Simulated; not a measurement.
Breaking the C1–F2 bond in CF (multiplicity 2 held). Energies count from the point at 1.275 Å.


Restricted levels (R-, RO-) in cc, def2 and unpolarised 6-31G sets keep to the state of the molecule at rest. U- levels take the lowest unrestricted solution at each point, which mixes spins at long bonds. Active spaces are followed from rest. Levels need not reach the same state.

Frozen-core correlation.

Run with an electronic-structure code (Gaussian basis) for Hartree–Fock, density functionals and correlated methods. Values without a source in brackets are computed.

| level | energy at R = 5.102 Å (kJ/mol) |
|---|---|
| RO-HF/cc-pVTZ | 993.8 |
| RO-PBE/cc-pVTZ | 677.5 |
| RO-r2SCAN/cc-pVTZ | 723.9 |
| RO-B3LYP/cc-pVTZ | 754.8 |
| RO-MP2/cc-pVTZ | 656.8 |
| U-CCSD/cc-pVTZ | … |
| CASSCF(11,8)/cc-pVTZ | … |
| SC-NEVPT2 on CASSCF(11,8)/cc-pVTZ | 527.9 |
| FIC-MRCISD+Q on CASSCF(11,8)/cc-pVTZ | 525.7 |

Problem. What belongs in the gaps?

Solution. 
- U-CCSD/cc-pVTZ, energy at R = 5.102 Å (kJ/mol): 514.6
- CASSCF(11,8)/cc-pVTZ, energy at R = 5.102 Å (kJ/mol): 489.1

Doubts at one or more of the structures used: a restricted determinant that unrestricted orbitals would lower (RO-HF/cc-pVTZ, RO-PBE/cc-pVTZ, RO-r2SCAN/cc-pVTZ, RO-B3LYP/cc-pVTZ, RO-MP2/cc-pVTZ); a spin-contaminated determinant (U-CCSD/cc-pVTZ).

The program is a quantum-chemistry and plane-wave code.
